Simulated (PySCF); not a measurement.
**How the method moves the HOMO and LUMO of `C=COC=O`**

Species: C3H4O2.
Z-matrix (Å and degrees, PBE0-D3(BJ)/def2-SVP geometry), rows numbered from 1:
```
C 
C   1  1.3283
O   2  1.3726  1  120.20
C   3  1.3446  2  118.40  1  -179.31
O   4  1.1936  3  125.83  2    -0.52
H   1  1.0920  2  121.25  3     0.16
H   1  1.0902  2  119.63  3  -179.80
H   2  1.0926  1  125.25  3   179.89
H   4  1.1084  3  108.58  2   179.62
```

Basis pcSseg-2 throughout (PySCF), one geometry. Isolated species at its PBE0-D3(BJ)/def2-SVP geometry (one conformer only).

**Question.** How do the orbital energies, the gap and the dipole change with the method?

**Answer.** 
```tsv
method	kind	HOMO (eV)	LUMO (eV)	gap (eV)	μ (D)	SCF cycles
BLYP	GGA	-6.35	-1.80	4.55	1.64	17
B97-D	GGA	-6.43	-1.80	4.63	1.64	17
OPBE	GGA	-6.45	-1.77	4.68	1.59	17
KT2	GGA	-6.48	-1.82	4.66	1.62	17
KT3	GGA	-6.48	-1.81	4.68	1.61	17
PBE	GGA	-6.50	-1.91	4.59	1.63	17
BP86	GGA	-6.58	-1.98	4.60	1.64	17
LDA	LDA	-6.71	-2.18	4.53	1.68	16
B3LYP	global hybrid	-7.40	-1.10	6.30	1.66	15
PBE0	global hybrid	-7.61	-0.83	6.79	1.65	14
mPW1PW91	global hybrid	-7.63	-0.84	6.79	1.65	14
CAM-B3LYP	range-separated hybrid	-8.95	0.31	9.25	1.66	14
HF	Hartree–Fock	-10.10	2.95	13.05	1.76	12
```

The HOMO spans 3.75 eV, from BLYP down to HF, and the gap runs from 4.53 eV (LDA) to 13.05 eV (HF). Over the methods BLYP (0 %), B97-D (0 %), OPBE (0 %), KT2 (0 %), KT3 (0 %), PBE (0 %), BP86 (0 %), LDA (0 %), B3LYP (20 %), PBE0 (25 %), mPW1PW91 (25 %), HF (100 %), a straight line through the gap against the share of exact exchange rises by 0.84 eV for each 10 % (correlation coefficient 1.000). The dipole ranges from 1.59 D (OPBE) to 1.76 D (HF). This basis has no diffuse functions.

The vertical ΔSCF ionisation energy at B3LYP/def2-SVPD is 9.94 eV; −ε(HOMO) comes closest to it with HF (10.10 eV).

Cost: 12 timed runs behind this (inputs of 9 atoms) took 8.8 to 32 s of wall time each (median 24 s), on one thread (processor not recorded). For example: HF/pcSseg-2 NMR shielding, 8.8 s; B3LYP/pcSseg-2 NMR shielding, 17 s; LDA/pcSseg-2 NMR shielding, 19 s; B97-D/pcSseg-2 NMR shielding, 24 s; OPBE/pcSseg-2 NMR shielding, 25 s; TDDFT B3LYP/def2-SVPD, 32 s. The times give a sense of scale, and aren't a controlled comparison.
